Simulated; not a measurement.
The input, for the program:

```yaml
crystal:
  periodic: [false, false, false]
  atoms:
    - {symbol: Ge, position_ang: [-0.001461, 0.000000, 0.237148]}
    - {symbol: B, position_ang: [0.029551, 0.000003, -1.804248]}
    - {symbol: H, position_ang: [0.648910, 1.252233, 0.854533]}
    - {symbol: H, position_ang: [-1.509666, -0.000094, 0.552300]}
    - {symbol: H, position_ang: [0.649065, -1.252153, 0.854532]}
basis:
  gaussian: {orbitals: 6-31G}
total_charge: 1
magnetization: {spin_polarized: false, initial_magnetization: 1}
correlation: {method: sc_nevpt2, electrons: outside_noble_gas, active_space: {window: {electrons: 9, orbitals: 6}}}
```

```sh
$ dft run in.yaml --threads 1 --pin off --events-out ev --progress --plain --max-ram 2393MiB
```

The program prints:

```
472 factors; integrals over basis functions are off by at most 4.3e-4 eV
mean field evaluation 1: about -57169.8064 eV, gradient 1.2e1 eV
mean field evaluation 2: about -57169.8404 eV, gradient 1.2e1 eV
mean field evaluation 4: about -57171.3862 eV, gradient 2.2e0 eV
mean field evaluation 8: about -57171.4734 eV, gradient 2.0e-1 eV
mean field evaluation 16: about -57171.4741 eV, gradient 3.0e-6 eV
mean field -57171.47410761 eV, -2101.0129212375 hartree, gradient 3.0e-6 eV, S^2 0.750000; 0 other end points of the search recorded, 0 dependent functions left out
reference -57171.47410761 eV, -2101.0129212375 hartree; 20, 19 occupied and 24, 25 virtual orbitals, 472 factors
state -57171.93619303 eV, -2101.0299025636 hartree
state -57171.93619303 eV, -2101.0299025636 hartree; corrected -57173.38749674 eV, -2101.0832369913 hartree
state -57171.92816921 eV, -2101.0296076936 hartree
state -57171.92816921 eV, -2101.0296076936 hartree; corrected -57173.38347338 eV, -2101.0830891356 hartree
state -57171.93619303 eV, -2101.0299025636 hartree; corrected -57173.38749674 eV, -2101.0832369913 hartree
state -57171.78271767 eV, -2101.0242624483 hartree
state -57171.78271767 eV, -2101.0242624483 hartree; corrected -57173.37767668 eV, -2101.0828761108 hartree
state -57171.93619303 eV, -2101.0299025636 hartree; corrected -57173.38749674 eV, -2101.0832369913 hartree
Total energy: -57173.38749674 eV, -2101.0832369913 hartree
```

Natural occupations: 2.0000 1.9999 1.9997 1.9717 1.0004 0.0284.

Ran on 1 thread of Arm Neoverse V1, shared host: 2.8 s wall, 0.21 GiB peak host memory.
